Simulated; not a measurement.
Reaction: C4H8 (2-methylprop-1-ene, SMILES C=C(C)C) → C3H5 (SMILES C=[C]C, doublet) + CH3 (SMILES [CH3], doublet) (the C-C bond breaks)
Each species at its own B3LYP-D3(BJ)/def2-TZVP minimum.

Total energies in hartree. UHF or UKS for unpaired electrons; spin-orbit terms are left out. Cores are frozen in correlated methods. No relativity. The UHF reference of C3H5 (C=[C]C, doublet) is spin-contaminated (<S^2> up to 0.16 over the pure value in the sets run).

```csv
species,HF/cc-pVTZ,CCSD(T)/cc-pVTZ,HF/cc-pVQZ,CCSD(T)/cc-pVQZ,CCSD(T)/cc-pVDZ,CCSDT(Q)/cc-pVDZ
"1: C4H8 (2-methylprop-1-ene, SMILES C=C(C)C)",-156.16855,-156.92718,-156.17869,-156.97362,-156.75940,-156.76157
"2: C3H5 (SMILES C=[C]C, doublet)",-116.47640,-117.00030,-116.48391,-117.03389,-116.88025,-116.88255
"3: CH3 (SMILES [CH3], doublet)",-39.57748,-39.76098,-39.58026,-39.77245,-39.71583,-39.71634
```

Question: Work out the bond dissociation energy (0 K, harmonic B3LYP-D3(BJ) zero-point energies) in kcal/mol: take Hartree-Fock from cc-pVQZ, extrapolate the CCSD(T) correlation energy as X^-3 (X = 3, 4), and add CCSDT(Q) - CCSD(T) in cc-pVDZ. The further terms named in the bracket sum to -0.01262 hartree. 1 hartree = 627.51 kcal/mol.

Answer: 
Species 1: correlation (64·(-0.79493) - 27·(-0.75863))/37 = -0.82142; step -0.00217; E1 = -156.17869 + (-0.82142) + (-0.00217) = -157.00228
Species 2: correlation (64·(-0.54998) - 27·(-0.52390))/37 = -0.56901; step -0.00230; E2 = -116.48391 + (-0.56901) + (-0.00230) = -117.05522
Species 3: correlation (64·(-0.19219) - 27·(-0.18350))/37 = -0.19853; step -0.00051; E3 = -39.58026 + (-0.19853) + (-0.00051) = -39.77930
-1·E1 +1·E2 +1·E3 -0.01262 = 0.15514 hartree = 97.3 kcal/mol.
